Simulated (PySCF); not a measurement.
Order these species by their calculated properties.

All species are isolated and taken at one optimised geometry, non-relativistic unless stated; the electronic structure was computed with PySCF and density fitting.

Dipoles, sizes and rotational constants follow the conformer. The torsions of the flexible species, by atom-mapped SMILES:
- `[CH2:1]=[CH:2][n:3]1[n:4][n:5][c:6]([C:7]([CH3:8])=[O:9])[c:10]1[SiH3:11]`: C1–C2–N3–N4 0°, N5–C6–C7–C8 0°
- `[F:1][C:2]1=[C:3]([SiH3:4])[CH:5]=[CH:6][P@H+:7]1[CH:8]1[CH2:9][CH2:10]1`: C6–P7–C8–C9 -167°
- `[CH3:1][CH2:2][P:3]1[CH:4]=[CH:5][CH:6]([SiH3:7])[CH:8]=[CH:9]1`: C1–C2–P3–C4 80°
- `[CH3:1][S:2][c:3]1[cH:4][cH:5][n:6][n:7][n:8]1`: C1–S2–C3–C4 180°
- `[SiH3:1][CH2:2][CH2:3][C:4]([Cl:5])=[C:6]=[S:7]`: Si1–C2–C3–C4 179°, C2–C3–C4–Cl5 -69°
- `[CH3:1][O:2][C@@H:3]([F:4])[C@@H:5]([F:6])[O:7][CH3:8]`: C1–O2–C3–F4 71°, O2–C3–C5–F6 61°, C3–C5–O7–C8 170°
- `[CH3:1][SiH2:2][CH2:3][SiH2:4][S:5][SiH3:6]`: C1–Si2–C3–Si4 -55°, Si2–C3–Si4–S5 -53°, C3–Si4–S5–Si6 -55°

The conformers of `CN[C@H]1C=C[SiH2][SiH2]1` and `OC/C=C/[Si@H]1OCCS1` aren't listed.

**Question.** Rank by HOMO energy, lowest first (PBE0/pcSseg-1 at GFN2-xTB geometries).
A. `C1C([SiH3])=C(F)[P@H+](C2CC2)C=1` ([C7H11FPSi]+)
B. `CCP1C=CC([SiH3])C=C1` (C7H13PSi)
C. `CN=O` (CH3NO)
D. `C1=C[SiH2][SiH2][C@H]1NC` (C4H11NSi2)
E. `OC/C=C/[Si@H]1OCCS1` (C5H10O2SSi)
F. `C=CN1N=NC(C(C)=O)=C1[SiH3]` (C6H9N3OSi)

**Answer.** A (-11.48 eV), F (-7.60 eV), E (-6.76 eV), C (-6.60 eV), D (-6.20 eV), B (-5.98 eV).

**Question.** Rank by dipole moment, highest first (CAM-B3LYP/def2-SVPD at GFN2-xTB geometries).
A. `[SiH3]CCC(Cl)=C=S`
B. `CSc1ccnnn1`
C. `CO[C@@H](F)[C@@H](F)OC`
D. `C[SiH2]C[SiH2]S[SiH3]`

**Answer.** B (3.77 D), D (1.62 D), A (1.30 D), C (0.00 D).

**Question.** Give the two extremes of that set in atomic units.

**Answer.** `CO[C@@H](F)[C@@H](F)OC`: 0.00 au; `CSc1ccnnn1`: 1.49 au.

**Question.** Rank by electronic spatial extent ⟨r²⟩ about the centre of nuclear charge, highest first (CAM-B3LYP/def2-SVPD at GFN2-xTB geometries).
A. `F[C@@H](OC)[C@H](F)OC`
B. `C[SiH2]C[SiH2]S[SiH3]`
C. `c1(nnncc1)SC`
D. `C(CC[SiH3])(Cl)=C=S`

**Answer.** D (2059 bohr²), B (1757 bohr²), A (1164 bohr²), C (1107 bohr²).

**Question.** By how much do the two ends of that ranking differ?

**Answer.** By 952 bohr², between `[SiH3]CCC(Cl)=C=S` and `CSc1ccnnn1`.

**Question.** Rank by static isotropic polarisability, lowest first (CAM-B3LYP/def2-SVPD at GFN2-xTB geometries).
A. `[SiH3]CCC(=C=S)Cl`
B. `CO[C@@H](F)[C@@H](F)OC`
C. `C[SiH2]C[SiH2]S[SiH3]`
D. `CSc1ccnnn1`

**Answer.** B (61.9 au), D (87.5 au), A (115.8 au), C (123.3 au).

**Question.** By how much do the two ends of that ranking differ?

**Answer.** By 61.4 au, between `C[SiH2]C[SiH2]S[SiH3]` and `CO[C@@H](F)[C@@H](F)OC`.

**Question.** Rank by HOMO–LUMO gap, lowest first (PBE0/pcSseg-1 at GFN2-xTB geometries).
A. `n1c(C(C)=O)c([SiH3])n(n1)C=C` (C6H9N3OSi)
B. `CN=O` (CH3NO)
C. `OC/C=C/[Si@H]1OCCS1` (C5H10O2SSi)
D. `C1C(=C([P@@H+](C=1)C1CC1)F)[SiH3]` ([C7H11FPSi]+)
E. `CCP1C=CC([SiH3])C=C1` (C7H13PSi)

**Answer.** B (4.37 eV), D (4.71 eV), A (5.76 eV), E (5.89 eV), C (6.11 eV).

**Question.** By how much do the two ends of that ranking differ?

**Answer.** By 1.74 eV, between `OC/C=C/[Si@H]1OCCS1` and `CN=O` (CH3NO).

**Question.** Rank by lowest triplet excitation (Tamm–Dancoff), highest first (TDA CAM-B3LYP/def2-SVPD at GFN2-xTB geometries).
A. `[SiH3]CCC(Cl)=C=S`
B. `CO[C@@H](F)[C@@H](F)OC`
C. `C[SiH2]C[SiH2]S[SiH3]`
D. `n1nnc(cc1)SC`

**Answer.** B (8.22 eV), C (5.67 eV), D (2.62 eV), A (1.51 eV).

Wall time of the runs: TDDFT CAM-B3LYP/def2-SVPD (4 runs, 13 to 18 atoms), 34 s to 2.2 min each; PBE0/pcSseg-1 NMR shielding (6 runs, 6 to 22 atoms), 5.1 s to 2.1 min each. They ran on one thread of various AMD EPYC, Arm Neoverse and Intel Xeon processors (where recorded). Each time covers all that its run computed. Some hosts were shared, so the times are rough.
